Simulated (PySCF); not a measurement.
CH3O, charge -1, multiplicity 1. Atoms are numbered in the order given.

```xyz
5

C      0.0000     0.0000     0.5430
O      0.0000     0.0000    -0.7943
H      0.8876    -0.5125     1.0321
H      0.0000     1.0249     1.0321
H     -0.8876    -0.5125     1.0321
```
Charge -1, spin multiplicity 1.

Geometry: B3LYP-D3(BJ)/def2-TZVPD. The multiplicity is an assumed one; other spin states were not compared. The isomer is the one that the SMILES or the coordinates give; other isomers of the formula were not compared.

Computed with PBE/def2-TZVPD in PySCF.

Mulliken values depend strongly on the basis, most of all with diffuse functions as here. ESP charges are fitted to the potential on shells at 1.4 to 2.0 van der Waals radii. Atomic charges (e):

| atom | Mulliken | ESP fit | IAO | meta-Löwdin |
|---|---|---|---|---|
| C1 | -0.54 | 0.90 | -0.13 | -0.12 |
| O2 | -0.82 | -1.04 | -0.89 | -0.82 |
| H3 | 0.12 | -0.29 | 0.01 | -0.02 |
| H4 | 0.12 | -0.29 | 0.01 | -0.02 |
| H5 | 0.12 | -0.29 | 0.01 | -0.02 |
